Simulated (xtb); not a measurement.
# C6H6 (Benzvalene): GFN-FF

Aim: the energy change on altering one bond length of C6H6 (Benzvalene) at GFN-FF, from 2 runs. 

The results are computed with xtb 6.7.1 later snapshot.

7 further runs of the same task are left out: 7 set aside as unsound or not needed.

**1. The system as given**

The species is C6H6 (12 atoms), meant as a singlet with charge 0. SMILES: `C1=CC2C3C1C23`. The coordinates come from a PBE0-D4/def2-TZVP relaxation. This is one conformer, not always the lowest.

Bond lengths: C1–C2 1.331 Å, C2–C3 1.501 Å, C3–C4 1.516 Å, C1–C5 1.501 Å, C4–C5 1.516 Å, C3–C6 1.516 Å, C4–C6 1.439 Å, C5–C6 1.516 Å, C1–H7 1.080 Å, C2–H8 1.080 Å, C3–H9 1.083 Å, C4–H10 1.080 Å, C5–H11 1.083 Å, C6–H12 1.080 Å. Some angles: C1–C2–C3 105.5°, C2–C1–C5 105.5°, C2–C3–C4 108.7°, C2–C3–C6 108.7°, C4–C3–C6 56.7°, C3–C4–C5 89.5°, C3–C4–C6 61.7°, C5–C4–C6 61.7°, C1–C5–C4 108.7°, C1–C5–C6 108.7°.

**2. Energy and forces at GFN-FF**

Contents of in.coord:

```
$coord angs
    -0.5247900    -1.2004800    -0.5954900  C
    -0.0820000    -1.2774500     0.6576900  C
     0.3952700     0.1033300     1.0004100  C
     0.8877800     0.7765700    -0.2659600  C
    -0.3145600     0.2267200    -1.0086500  C
    -0.4258300     1.1104000     0.2186400  C
    -0.9500800    -1.9778700    -1.2131800  H
    -0.0562600    -2.1332500     1.3162400  H
     0.8178500     0.3723700     1.9604100  H
     1.7615200     1.3501100    -0.5394400  H
    -0.5761400     0.6146800    -1.9851800  H
    -0.9327600     2.0348500     0.4545300  H
$end
```

Run with:

```console
$ xtb in.coord --gff --grad | tee out.txt
```

Output:

```text
* xtb version 6.7.1
[...]
         ::                     SUMMARY                     ::
         :::::::::::::::::::::::::::::::::::::::::::::::::::::
         :: total energy              -2.228066622495 Eh    ::
         :: gradient norm              0.092681853997 Eh/a0 ::
         ::.................................................::
         :: bond energy               -2.530123747722 Eh    ::
         :: angle energy               0.131068336626 Eh    ::
         :: torsion energy             0.027742679080 Eh    ::
         :: repulsion energy           0.152462682840 Eh    ::
         :: electrostat energy        -0.003408176519 Eh    ::
         :: dispersion energy         -0.006135538675 Eh    ::
         :: HB energy                  0.000000000000 Eh    ::
         :: XB energy                  0.000000000000 Eh    ::
         :: bonded atm energy          0.000327141876 Eh    ::
         :: external energy            0.000000000000 Eh    ::
         :: add. restraining           0.000000000000 Eh    ::
         :: total charge              -0.000000000000 e     ::
[...]
molecular dipole:
                 x           y           z       tot (Debye)
 q only:        0.009       0.039      -0.001       0.101
           -------------------------------------------------
          | TOTAL ENERGY               -2.228066622495 Eh   |
          | GRADIENT NORM               0.092681853997 Eh/α |
           -------------------------------------------------
########################################################################
[WARNING] Runtime exception occurred
-1- gfnff_setup: Could not read topology file.
########################################################################
[...]
```

Standard error:

```text
normal termination of xtb
```

Wall time 0.018 s (1 thread of Arm Neoverse N1, shared host).

**3. The distorted shape at the same level**

Contents of .CHRG:

```
0
```

Contents of .UHF:

```
0
```

Contents of coord:

```
$coord angs
    -0.7869460    -1.3725640    -0.5134350  C
    -0.3441560    -1.4495340     0.7397450  C
     0.1331140    -0.0687540     1.0824650  C
     0.6256240     0.6044860    -0.1839050  C
    -0.5767160     0.0546360    -0.9265950  C
    -0.6879860     0.9383160     0.3006950  C
    -1.2122360    -2.1499540    -1.1311250  H
    -0.3184160    -2.3053340     1.3982950  H
     0.5556940     0.2002860     2.0424650  H
     1.7615200     1.3501100    -0.5394400  H
    -0.8382960     0.4425960    -1.9031250  H
    -1.1949160     1.8627660     0.5365850  H
$end
```

Run with:

```console
$ xtb coord --grad --gff | tee out.txt
```

Output:

```text
* xtb version 6.7.1
[...]
         ::                     SUMMARY                     ::
         :::::::::::::::::::::::::::::::::::::::::::::::::::::
         :: total energy              -2.188848059909 Eh    ::
         :: gradient norm              0.232788943065 Eh/a0 ::
         ::.................................................::
         :: bond energy               -2.473028405821 Eh    ::
         :: angle energy               0.121984039214 Eh    ::
         :: torsion energy             0.026869594244 Eh    ::
         :: repulsion energy           0.144570573698 Eh    ::
         :: electrostat energy        -0.003313416138 Eh    ::
         :: dispersion energy         -0.006237522600 Eh    ::
         :: HB energy                  0.000000000000 Eh    ::
         :: XB energy                  0.000000000000 Eh    ::
         :: bonded atm energy          0.000307077493 Eh    ::
         :: external energy            0.000000000000 Eh    ::
         :: add. restraining           0.000000000000 Eh    ::
         :: total charge               0.000000000000 e     ::
[...]
molecular dipole:
                 x           y           z       tot (Debye)
 q only:       -0.007       0.029       0.004       0.076
           -------------------------------------------------
          | TOTAL ENERGY               -2.188848059909 Eh   |
          | GRADIENT NORM               0.232788943065 Eh/α |
           -------------------------------------------------
########################################################################
[WARNING] Runtime exception occurred
-1- gfnff_setup: Could not read topology file.
########################################################################
[...]
```

Standard error:

```text
normal termination of xtb
```

It took 0.018 s on 1 thread of Arm Neoverse N1, shared host.

**4. Summary of results**

Level: GFN-FF.

| quantity | value |
| --- | --- |
| first shape: steric energy (arbitrary zero) | -2.22807 Eh |
| first shape: dipole moment (from atomic charges) | 0.10 D |
| first shape: dispersion energy | -16.11 kJ/mol |
| first shape: largest force on an atom | 2.038 eV/Å |
| distorted shape: steric energy (arbitrary zero) | -2.18885 Eh |
| distorted shape: dipole moment (from atomic charges) | 0.08 D |
| distorted shape: dispersion energy | -16.38 kJ/mol |
| distorted shape: largest force on an atom | 8.993 eV/Å |
| energy change with the C4–H10 bond stretched from 1.080 to 1.404 Å | 1.067 eV |

What this shows: With the C4–H10 bond stretched from 1.080 to 1.404 Å the energy rises by 1.07 eV (103 kJ/mol). The first shape isn't relaxed at this level, so the change isn't measured from a minimum. The largest force (first shape) is 2.04 eV/Å: the shape isn't a stationary point for this species at this level.
